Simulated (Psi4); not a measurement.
# C2H5N (SMILES C1CN1): HSE06/def2-SVPD, part 2 of 2

Psi4 1.11.

## (3) The doublet cation: energy and forces at UHSE06/def2-SVPD

Input file c2h5n.py:

```python
import psi4

psi4.set_memory(2200000000)
psi4.set_num_threads(1)
psi4.set_output_file('run.log', False)

mol = psi4.geometry("""
1 2
C     -0.441950     0.372860    -0.526630
C      0.701820     0.041300     0.342680
N     -0.646410    -0.379240     0.705850
H     -0.523890    -0.146250    -1.476300
H     -0.850360     1.377350    -0.521460
H      1.130680     0.803020     0.984310
H      1.406100    -0.705720    -0.009460
H     -0.775990    -1.363310     0.501020
symmetry c1
no_reorient
no_com
""")

psi4.set_options({
    'basis': 'def2-SVPD',
    'reference': 'uks',
    'puream': True,
    'e_convergence': 1e-09,
    'd_convergence': 1e-08,
    'scf_type': 'pk',
    'dft_radial_points': 99,
    'dft_spherical_points': 590,
    'maxiter': 100,
})

E, wfn = psi4.gradient("hse06", molecule=mol, return_wfn=True)
psi4.oeprop(wfn, "WIBERG_LOWDIN_INDICES", "QUADRUPOLE", "MULLIKEN_CHARGES", title="HSE06")
print('gradient / Eh bohr^-1')
print(E.np.round(6))
print(f'energy = {wfn.energy():.10f} Eh')
for k, v in sorted(psi4.core.scalar_variables().items()):
    print(f'{k:45s} {v:18.10f}')
```

Started as:

```sh
$ python c2h5n.py
```

run.log:

```text
[-0.00314446 -0.00838586 -0.02672064]
 [-0.0438364   0.01356275  0.06285367]
 [ 0.01291261  0.00715265  0.0026416 ]
 [-0.00406716 -0.01163163 -0.00109542]
 [-0.00223057 -0.01216716  0.00030785]
 [-0.00255416  0.01163712 -0.00911247]
 [ 0.02075823  0.01555229 -0.02137837]]
ode Authors

    h
    h
    h

    -----------------------------------------------------------------------

    Memory:     2.0 GiB
    Threads:    1
                ecpint, einsums, f̶o̶r̶t̶e̶, gauxc, gcp, g̶d̶m̶a̶, geometric, g̶p̶u̶_̶d̶f̶c̶c̶,
                i̶n̶t̶e̶g̶r̶a̶t̶o̶r̶x̶x̶, i̶p̶i̶, libefp, m̶d̶i̶, m̶p̶2̶d̶, m̶r̶c̶c̶, ooo,
                o̶p̶e̶n̶f̶e̶r̶m̶i̶o̶n̶p̶s̶i̶4̶, pcmsolver, p̶s̶i̶4̶f̶o̶c̶k̶c̶i̶, p̶s̶i̶x̶a̶s̶,
                p̶y̶e̶i̶n̶s̶u̶m̶s̶, r̶e̶s̶p̶, s̶i̶m̶i̶n̶t̶, s̶n̶s̶m̶p̶2̶,
                v̶2̶r̶d̶m̶_̶c̶a̶s̶s̶c̶f̶

gradient() will perform analytic gradient computation.

   => Loading Basis Set <=

    Name: DEF2-SVPD
    Role: ORBITAL
    Keyword: BASIS

         ---------------------------------------------------------
                                   SCF
                              UKS Reference
                        1 Threads,   2098 MiB Core
         ---------------------------------------------------------

  ==> Geometry <==

    Molecular point group: c1
    Full point group: C1

    Geometry (in Angstrom), charge = 1, multiplicity = 2:

       Center              X                  Y                   Z               Mass
    ------------   -----------------  -----------------  -----------------  -----------------
         C           -0.441950000000     0.372860000000    -0.526630000000    12.000000000000
         C            0.701820000000     0.041300000000     0.342680000000    12.000000000000
         N           -0.646410000000    -0.379240000000     0.705850000000    14.003074004430
[... 4 lines of this table left out ...]
         H           -0.775990000000    -1.363310000000     0.501020000000     1.007825032230

  Running in c1 symmetry.

  Rotational constants: A =      0.71353  B =      0.70192  C =      0.43779 [cm^-1]
  Rotational constants: A =  21391.10459  B =  21042.98337  C =  13124.70789 [MHz]
  Nuclear repulsion =   76.577779518895539

  Charge       = 1
  Multiplicity = 2
  Electrons    = 23
  Nalpha       = 12
  Nbeta        = 11

  ==> Algorithm <==

  SCF Algorithm Type is PK.
  DIIS enabled.
  MOM disabled.
  Fractional occupation disabled.
  Guess Type is SAD.
  Energy threshold   = 1.00e-09
  Density threshold  = 1.00e-08
  Integral threshold = 1.00e-12

  ==> Primary Basis <==

  Basis Set: DEF2-SVPD
    Blend: DEF2-SVPD
    Number of shells: 44
    Number of basis functions: 100
    Number of Cartesian functions: 106
    Spherical Harmonics?: true
    Max angular momentum: 2

  ==> DFT Potential <==

   => LibXC <=

    Version 7.1.2

   => Composite Functional: HSE06 <=

    HSE06 Hyb-GGA Exchange-Correlation Functional

    Deriv               =              1
    GGA                 =           TRUE
    Meta                =          FALSE

    Exchange Hybrid     =           TRUE
    MP2 Hybrid          =          FALSE

   => Exchange Functionals <=

    1.0000   short-range part of the PBE (default w=0 gives PBEh) [omega = 0.1100]
    -0.2500   short-range part of the PBE (default w=0 gives PBEh) [omega = 0.1100]

   => Exact (HF) Exchange <=

    -0.2500            HF,LR [omega = 0.1100]
    0.2500               HF

   => Correlation Functionals <=

    1.0000   Perdew, Burke & Ernzerhof

   => LibXC Density Thresholds  <==

    XC_HYB_GGA_XC_HSE06:  1.00E-15

   => Molecular Quadrature <=

    Radial Scheme          =       TREUTLER
    Pruning Scheme         =           NONE
    Nuclear Scheme         =       TREUTLER

    Blocking Scheme        =         OCTREE
    BS radius alpha        =              1
    Pruning alpha          =              1
    Radial Points          =             99
    Spherical Points       =            590
    Total Points           =         444815
    Total Blocks           =           3160
    Max Points             =            256
    Max Functions          =            100
    Weights Tolerance      =       1.00E-15

  ==> Integral Setup <==

  Using in-core PK algorithm.
   Calculation information:
      Number of atoms:                   8
      Number of AO shells:              44
      Number of primitives:             72
      Number of atomic orbitals:       106
      Number of basis functions:       100

      Integral cutoff                 1.00e-12
      Number of threads:                 1

  Performing in-core PK
  Using 38261325 doubles for integral storage.
  We computed 490504 shell quartets total.
  Whereas there are 490545 unique shell quartets.

  Computing range-separated integrals for PK
  We computed 490504 wK shell quartets total.
  Whereas there are 490545 wK unique shell quartets.

  ==> DiskJK: Disk-Based J/K Matrices <==

    J tasked:                  Yes
    K tasked:                  Yes
    wK tasked:                 Yes
    Omega:               1.100E-01
    Memory [MiB]:              762
    Schwarz Cutoff:          1E-12

  Cached 50.0% of DFT collocation blocks in 0.610 [GiB].

  Minimum eigenvalue in the overlap matrix is 1.3752999106E-04.
  Reciprocal condition number of the overlap matrix is 1.3860369328E-05.
    Using symmetric orthogonalization.

  ==> Pre-Iterations <==

  SCF Guess: Superposition of Atomic Densities via on-the-fly atomic UHF (no occupation information).

   -------------------------
    Irrep   Nso     Nmo
   -------------------------
     A        100     100
   -------------------------
    Total     100     100
   -------------------------

  ==> Iterations <==

                        Total Energy        Delta E     RMS |[F,P]|

   @UKS iter SAD:  -133.43583931173802   -1.33436e+02   0.00000e+00
   @UKS iter   1:  -133.22377972773074    2.12060e-01   4.49404e-03 DIIS/ADIIS
   @UKS iter   2:  -133.13332748577955    9.04522e-02   6.09346e-03 DIIS/ADIIS
   @UKS iter   3:  -133.31634261850587   -1.83015e-01   1.57173e-03 DIIS/ADIIS
   @UKS iter   4:  -133.32699918073982   -1.06566e-02   3.35525e-04 DIIS/ADIIS
   @UKS iter   5:  -133.32758914562675   -5.89965e-04   9.12527e-05 DIIS
   @UKS iter   6:  -133.32764115929919   -5.20137e-05   2.05717e-05 DIIS
   @UKS iter   7:  -133.32764583261124   -4.67331e-06   6.30311e-06 DIIS
   @UKS iter   8:  -133.32764624687442   -4.14263e-07   3.19867e-06 DIIS
   @UKS iter   9:  -133.32764636687122   -1.19997e-07   8.96209e-07 DIIS
   @UKS iter  10:  -133.32764638024622   -1.33750e-08   1.64690e-07 DIIS
   @UKS iter  11:  -133.32764638071120   -4.64979e-10   6.97807e-08 DIIS
   @UKS iter  12:  -133.32764638075324   -4.20357e-11   3.44427e-08 DIIS
   @UKS iter  13:  -133.32764638075417   -9.37916e-13   7.05054e-09 DIIS
  Energy and wave function converged.

  ==> Post-Iterations <==

   Electrons on quadrature grid:
      Nalpha   =   11.9999993511 ; deviation = -6.489e-07
      Nbeta    =   10.9999994815 ; deviation = -5.185e-07
      Ntotal   =   22.9999988327 ; deviation = -1.167e-06

   @Spin Contamination Metric:   3.921626339E-03
   @S^2 Expected:                7.500000000E-01
   @S^2 Observed:                7.539216263E-01
   @S   Expected:                5.000000000E-01
   @S   Observed:                5.000000000E-01

    Orbital Energies [Eh]
    ---------------------

    Alpha Occupied:

       1A    -14.759084     2A    -10.529858     3A    -10.529561
       4A     -1.292540     5A     -0.968600     6A     -0.889440
       7A     -0.819890     8A     -0.770346     9A     -0.663471
      10A     -0.640269    11A     -0.632572    12A     -0.600008

    Alpha Virtual:

      13A     -0.189341    14A     -0.167237    15A     -0.151315
      16A     -0.131860    17A     -0.131067    18A     -0.076703
      19A     -0.059868    20A     -0.041499    21A     -0.026311
[... 25 lines of this table left out ...]
      97A      2.796696    98A      2.845836    99A      2.979769
     100A      3.154657

    Beta Occupied:

       1A    -14.739613     2A    -10.528288     3A    -10.528014
       4A     -1.268453     5A     -0.942154     6A     -0.880327
       7A     -0.800967     8A     -0.736987     9A     -0.648545
      10A     -0.624941    11A     -0.609627

    Beta Virtual:

      12A     -0.463155    13A     -0.184078    14A     -0.149890
      15A     -0.144134    16A     -0.128316    17A     -0.126793
      18A     -0.073428    19A     -0.052596    20A     -0.039899
[... 26 lines of this table left out ...]
      99A      2.983895   100A      3.187774

    Final Occupation by Irrep:
              A
    DOCC [    11 ]
    SOCC [     1 ]
    NA   [    12 ]
    NB   [    11 ]

  @UKS Final Energy:  -133.32764638075417

   => Energetics <=

    Nuclear Repulsion Energy =             76.5777795188955395
    One-Electron Energy =                -323.6723173201495456
    Two-Electron Energy =                 128.6425348479968136
    DFT Exchange-Correlation Energy =     -14.8756434274969802
    Empirical Dispersion Energy =           0.0000000000000000
    VV10 Nonlocal Energy =                  0.0000000000000000
    Total Energy =                       -133.3276463807541745

  UHF NO Occupations:
  HONO-2 :   10  A 1.9996937
  HONO-1 :   11  A 1.9989159
  HONO-0 :   12  A 1.0000000
  LUNO+0 :   13  A 0.0010841
  LUNO+1 :   14  A 0.0003063
  LUNO+2 :   15  A 0.0002319
  LUNO+3 :   16  A 0.0001907

Computation Completed

Properties will be evaluated at   0.000000,   0.000000,   0.000000 [a0]

Properties computed using the SCF density matrix

 Multipole Moments:

 ------------------------------------------------------------------------------------
     Multipole            Electronic (a.u.)      Nuclear  (a.u.)        Total (a.u.)
 ------------------------------------------------------------------------------------

 L = 1.  Multiply by 2.5417464519 to convert [e a0] to [Debye]
 Dipole X            :          4.7171160           -4.8738115           -0.1566955
 Dipole Y            :          0.0335890           -0.3866947           -0.3531056
 Dipole Z            :         -6.1936523            6.2651224            0.0714701
 Magnitude           :                                                    0.3928677

 ------------------------------------------------------------------------------------

	total time  =         47 seconds =       0.78 minutes

         ------------------------------------------------------------
                                   SCF GRAD
         ------------------------------------------------------------

  ==> Geometry <==

    Molecular point group: c1
    Full point group: C1

    Geometry (in Angstrom), charge = 1, multiplicity = 2:

       Center              X                  Y                   Z               Mass
    ------------   -----------------  -----------------  -----------------  -----------------
         C           -0.441950000000     0.372860000000    -0.526630000000    12.000000000000
         C            0.701820000000     0.041300000000     0.342680000000    12.000000000000
         N           -0.646410000000    -0.379240000000     0.705850000000    14.003074004430
[... 4 lines of this table left out ...]
         H           -0.775990000000    -1.363310000000     0.501020000000     1.007825032230

  Nuclear repulsion =   76.577779518895539

  ==> Basis Set <==

  Basis Set: DEF2-SVPD
    Blend: DEF2-SVPD
    Number of shells: 44
    Number of basis functions: 100
    Number of Cartesian functions: 106
    Spherical Harmonics?: true
    Max angular momentum: 2

  ==> DirectJKGrad: Integral-Direct SCF Gradients <==

    Gradient:                    1
    J tasked:                  Yes
    K tasked:                  Yes
    wK tasked:                 Yes
    Omega:               1.100E-01
    Integrals threads:           1
    Schwarz Cutoff:          1E-12

  ==> DFT Potential <==

   => LibXC <=

    Version 7.1.2

   => Composite Functional: HSE06 <=

    HSE06 Hyb-GGA Exchange-Correlation Functional

    Deriv               =              1
    GGA                 =           TRUE
    Meta                =          FALSE

    Exchange Hybrid     =           TRUE
    MP2 Hybrid          =          FALSE

   => Exchange Functionals <=

    1.0000   short-range part of the PBE (default w=0 gives PBEh) [omega = 0.1100]
    -0.2500   short-range part of the PBE (default w=0 gives PBEh) [omega = 0.1100]

   => Exact (HF) Exchange <=

    -0.2500            HF,LR [omega = 0.1100]
    0.2500               HF

   => Correlation Functionals <=

    1.0000   Perdew, Burke & Ernzerhof

   => LibXC Density Thresholds  <==

    XC_HYB_GGA_XC_HSE06:  1.00E-15

   => Molecular Quadrature <=

    Radial Scheme          =       TREUTLER
    Pruning Scheme         =           NONE
    Nuclear Scheme         =       TREUTLER

    Blocking Scheme        =         OCTREE
    BS radius alpha        =              1
    Pruning alpha          =              1
    Radial Points          =             99
    Spherical Points       =            590
    Total Points           =         444815
    Total Blocks           =           3160
    Max Points             =            256
    Max Functions          =            100
    Weights Tolerance      =       1.00E-15

  -Total Gradient:
     Atom            X                  Y                   Z
    ------   -----------------  -----------------  -----------------
       1        0.022155973985    -0.015725489889    -0.007490443287
       2       -0.003144463324    -0.008385862400    -0.026720644745
       3       -0.043836403607     0.013562746813     0.062853673741
[... 4 lines of this table left out ...]
       8        0.020758233410     0.015552294672    -0.021378371758

	total time  =          9 seconds =       0.15 minutes

Properties will be evaluated at   0.000000,   0.000000,   0.000000 [a0]

Properties computed using the HSE06 density matrix

 Multipole Moments:

 ------------------------------------------------------------------------------------
     Multipole            Electronic (a.u.)      Nuclear  (a.u.)        Total (a.u.)
 ------------------------------------------------------------------------------------

 L = 1.  Multiply by 2.5417464519 to convert [e a0] to [Debye]
 Dipole X            :          4.7171160           -4.8738115           -0.1566955
 Dipole Y            :          0.0335890           -0.3866947           -0.3531056
 Dipole Z            :         -6.1936523            6.2651224            0.0714701
 Magnitude           :                                                    0.3928677

 L = 2.  Multiply by 1.3450342976 to convert [e a0^2] to [Debye ang]
 Quadrupole XX       :        -52.4217182           42.5222249           -9.8994933
 Quadrupole XY       :         -2.3304827            2.7859523            0.4554696
 Quadrupole XZ       :         -4.9488119            5.6182931            0.6694811
[... 5 lines of this table left out ...]
 Traceless ZZ        :         -1.2032453            0.4481991           -0.7550462

 ------------------------------------------------------------------------------------
  Mulliken Charges: (a.u.)
   Center  Symbol    Alpha    Beta     Spin     Total
       1     C     2.74989  2.67334  0.07654  0.57677
       2     C     2.74989  2.67335  0.07654  0.57676
       3     N     3.90724  3.15761  0.74963 -0.06485
[... 4 lines of this table left out ...]
       8     H     0.45789  0.45036  0.00752  0.09175

   Total alpha = 12.00000, Total beta = 11.00000, Total charge =  1.00000

  Wiberg Bond Indices using Orthogonal Lowdin Orbitals:

  Total Bond Index:
  Irrep: 1 Size: 8 x 8

                 1                   2                   3                   4                   5

    1     0.00000000000000     1.18007157714337     1.42729022882917     0.83971852181796     0.83361094155398
    2     1.18007157714337     0.00000000000000     1.42728570771548     0.14625853581693     0.14249177839696
    3     1.42729022882917     1.42728570771548     0.00000000000000     0.13584615183656     0.15435130983908
[... 4 lines of this table left out ...]
    8     0.15453683042770     0.15453557073755     0.97974183529854     0.02328771644919     0.01060309582374

                 6                   7                   8

    1     0.14248858150754     0.14626154341951     0.15453683042770
    2     0.83361091905082     0.83972451226570     0.15453557073755
    3     0.15435422288814     0.13584504743081     0.97974183529854
[... 4 lines of this table left out ...]
    8     0.01060340598270     0.02328808579798     0.00000000000000

  Alpha Contribution:
  Irrep: 1 Size: 8 x 8

                 1                   2                   3                   4                   5

    1     0.00000000000000     0.61749707545858     0.71962084436939     0.42648005984745     0.43250379397335
    2     0.61749707545858     0.00000000000000     0.71962059405672     0.07292629972927     0.07107530213727
    3     0.71962084436939     0.71962059405672     0.00000000000000     0.06699448030215     0.07310410495227
[... 4 lines of this table left out ...]
    8     0.07414851630233     0.07414817898970     0.52435809302880     0.01143286906350     0.00513110185330

                 6                   7                   8

    1     0.07107335876983     0.07292844680849     0.07414851630233
    2     0.43250128872776     0.42648106460866     0.07414817898970
    3     0.07310737787807     0.06699445684973     0.52435809302880
[... 4 lines of this table left out ...]
    8     0.00513133292663     0.01143310535458     0.00000000000000

  Beta Contribution:
  Irrep: 1 Size: 8 x 8

                 1                   2                   3                   4                   5

    1     0.00000000000000     0.56257450168478     0.70766938445977     0.41323846197050     0.40110714758063
    2     0.56257450168478     0.00000000000000     0.70766511365875     0.07333223608766     0.07141647625969
    3     0.70766938445977     0.70766511365875     0.00000000000000     0.06885167153442     0.08124720488681
[... 4 lines of this table left out ...]
    8     0.08038831412536     0.08038739174785     0.45538374226974     0.01185484738569     0.00547199397045

                 6                   7                   8

    1     0.07141522273772     0.07333309661102     0.08038831412536
    2     0.40110963032305     0.41324344765703     0.08038739174785
    3     0.08124684501007     0.06885059058108     0.45538374226974
[... 4 lines of this table left out ...]
    8     0.00547207305607     0.01185498044340     0.00000000000000

  Atomic Valences:

 #  #
 Irrep: 1
      1:    4.723978224699228
      2:    4.723978601126794
      3:    4.414714503837788
      4:    1.299242218085350
      5:    1.296503221437649
      6:    1.296500812634380
      7:    1.299248802318319
      8:    1.356596540517406
```

Standard output:

```text
gradient / Eh bohr^-1
[[ 0.022156 -0.015725 -0.00749 ]
 [-0.003144 -0.008386 -0.026721]
 [-0.043836  0.013563  0.062854]
 [ 0.012913  0.007153  0.002642]
 [-0.004067 -0.011632 -0.001095]
 [-0.002231 -0.012167  0.000308]
 [-0.002554  0.011637 -0.009112]
 [ 0.020758  0.015552 -0.021378]]
energy = -133.3276463808 Eh
CURRENT ENERGY                                   -133.3276463808
CURRENT REFERENCE ENERGY                         -133.3276463808
DD SOLVATION ENERGY                                 0.0000000000
DFT FUNCTIONAL TOTAL ENERGY                      -133.3276463808
DFT TOTAL ENERGY                                 -133.3276463808
DFT VV10 ENERGY                                     0.0000000000
DFT XC ENERGY                                     -14.8756434275
GRID ELECTRONS ALPHA                               11.9999993511
GRID ELECTRONS BETA                                10.9999994815
GRID ELECTRONS TOTAL                               22.9999988327
NUCLEAR REPULSION ENERGY                           76.5777795189
ONE-ELECTRON ENERGY                              -323.6723173201
PCM POLARIZATION ENERGY                             0.0000000000
PE ENERGY                                           0.0000000000
SCF ITERATION ENERGY                             -133.3276463808
SCF ITERATIONS                                     13.0000000000
SCF TOTAL ENERGY                                 -133.3276463808
TWO-ELECTRON ENERGY                               128.6425348480
XC GRID RADIAL POINTS                              99.0000000000
XC GRID SPHERICAL POINTS                          590.0000000000
XC GRID TOTAL POINTS                           444815.0000000000
```

It took 57 s on 1 thread of Intel Xeon 6975P-C (Granite Rapids), shared host; peak memory 1.1 GiB.

## (4) Outcome

The summary covers parts 1 to 2.

Level: HSE06/def2-SVPD.

| quantity | value |
| --- | --- |
| singlet C2H5N: total energy | -133.68593 Eh |
| singlet C2H5N: dipole moment | 1.68 D |
| singlet C2H5N: HOMO energy | -6.84 eV |
| singlet C2H5N: LUMO energy | 0.58 eV |
| singlet C2H5N: HOMO–LUMO gap | 7.42 eV |
| doublet cation: total energy | -133.32765 Eh |
| doublet cation: HOMO energy (highest over α and β) | -16.33 eV |
| doublet cation: LUMO energy (lowest over α and β) | -12.60 eV |
| doublet cation: ⟨S²⟩ | 0.754 |
| doublet cation: largest force on an atom | 4.002 eV/Å |
| vertical ionisation energy (to the doublet cation) | 9.749 eV |

What this shows: Removing an electron at fixed nuclei costs 9.75 eV (225 kcal/mol). The negative HOMO energy of the first species, 6.84 eV, lies 2.91 eV below that difference. Mulliken charges (doublet cation) run from -0.08 on H5 to +0.58 on C1; in a basis this large or diffuse they mean little.
